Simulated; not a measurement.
The input, for the program:

```yaml
crystal:
  periodic: [false, false, false]
  atoms:
    - {symbol: Si, position_ang: [0.000000, 0.000000, 0.469659]}
    - {symbol: C, position_ang: [0.000000, 0.000000, -1.304890]}
    - {symbol: H, position_ang: [0.000000, 1.271280, 1.231239]}
    - {symbol: H, position_ang: [0.000000, -1.271280, 1.231239]}
basis:
  gaussian: {orbitals: def2-SVP}
magnetization: {spin_polarized: true, initial_magnetization: 0}
correlation: {method: ccsd, electrons: outside_noble_gas}
```

```sh
$ dft run in.yaml --threads 1 --pin off --events-out ev --progress --plain --max-ram 2393MiB
```

(1) Roughly how long does this take on 1 thread of Arm Neoverse V1, shared host, and how much host memory?

```
414 factors; integrals over basis functions are off by at most 1.1e-3 eV
mean field evaluation 1: about -8913.8628 eV, gradient 8.8e0 eV
mean field evaluation 2: about -8913.8629 eV, gradient 8.8e0 eV
mean field evaluation 4: about -8914.8262 eV, gradient 1.9e0 eV
mean field evaluation 8: about -8914.8677 eV, gradient 7.3e-4 eV
mean field evaluation 16: about -8914.9312 eV, gradient 5.6e-1 eV
mean field evaluation 32: about -8915.4732 eV, gradient 5.4e-1 eV
mean field evaluation 64: about -8915.0409 eV, gradient 1.8e-2 eV
mean field evaluation 96: about -8913.8620 eV, gradient 8.8e0 eV
mean field evaluation 128: about -8914.6499 eV, gradient 1.4e0 eV
mean field evaluation 160: about -8914.6790 eV, gradient 3.0e-5 eV
...
mean field evaluation 1216: about -8915.0408 eV, gradient 4.6e-2 eV
mean field evaluation 1248: about -8910.6269 eV, gradient 1.2e-1 eV
mean field evaluation 1280: about -8910.6084 eV, gradient 8.8e0 eV
mean field evaluation 1312: about -8914.6586 eV, gradient 2.2e-2 eV
mean field evaluation 1344: about -8913.0963 eV, gradient 1.1e-1 eV
mean field evaluation 1376: about -8909.9638 eV, gradient 9.8e0 eV
mean field evaluation 1408: about -8912.4879 eV, gradient 2.5e0 eV
mean field evaluation 1440: about -8913.3128 eV, gradient 4.5e-3 eV
mean field evaluation 1472: about -8913.3128 eV, gradient 5.3e-4 eV
mean field -8915.47763546 eV, -327.6377599755 hartree, gradient 1.5e-6 eV, S^2 1.156911; 30 other end points of the search recorded, 0 dependent functions left out
determinant -8915.47763546 eV, -327.6377599755 hartree, with singles and doubles -8921.25146898 eV, -327.8499444436 hartree
determinant -8915.21310249 eV, -327.6280385680 hartree, with singles and doubles -8920.67728100 eV, -327.8288434247 hartree
determinant -8915.12012201 eV, -327.6246215984 hartree, with singles and doubles -8920.68374660 eV, -327.8290810311 hartree
determinant -8914.67896450 eV, -327.6084093588 hartree, with singles and doubles -8920.62528023 eV, -327.8269324315 hartree
determinant -8914.65865163 eV, -327.6076628747 hartree, with singles and doubles -8920.61728870 eV, -327.8266387481 hartree
determinant -8914.46407494 eV, -327.6005123132 hartree, with singles and doubles -8920.68305768 eV, -327.8290557134 hartree
determinant -8913.31280848 eV, -327.5582040514 hartree, with singles and doubles -8918.87588527 eV, -327.7626433524 hartree
determinant -8913.13031746 eV, -327.5514976301 hartree, with singles and doubles -8918.06334244 eV, -327.7327829541 hartree
determinant -8913.09341678 eV, -327.5501415551 hartree, with singles and doubles -8918.74945229 eV, -327.7579970263 hartree
determinant -8912.18945432 eV, -327.5169215474 hartree, with singles and doubles -8918.16448577 eV, -327.7364999029 hartree
determinant -8915.04090432 eV, -327.6217104019 hartree, with singles and doubles -8921.24807898 eV, -327.8498198633 hartree
determinant -8915.47763546 eV, -327.6377599755 hartree, with singles and doubles -8921.28306063 eV, -327.8511054151 hartree
determinant -8915.04090432 eV, -327.6217104019 hartree, with singles and doubles -8921.26930418 eV, -327.8505998751 hartree
determinant -8914.86770060 eV, -327.6153452828 hartree, with singles and doubles -8921.29313939 eV, -327.8514758028 hartree
determinant -8914.86770060 eV, -327.6153452828 hartree, with singles and doubles -8921.29485777 eV, -327.8515389521 hartree
6 core orbitals not correlated: weight in the atoms' cores, before any rotation towards them, 1.000 or more for the frozen orbitals, at most 0.000 for the correlated occupied ones
reference -8915.47763546 eV, -327.6377599755 hartree; 5, 5 occupied and 31, 31 virtual orbitals, 414 factors
second order -4.33908104 eV of doubles, -0.00000000 eV of singles
cycle   1  -5.80542588 eV  change   -7.2e-7 eV  update   3.7e-6
Total energy: -8921.28306135 eV, -327.8511054416 hartree
```

Answers

(1) 10 s wall and 0.1 GiB.
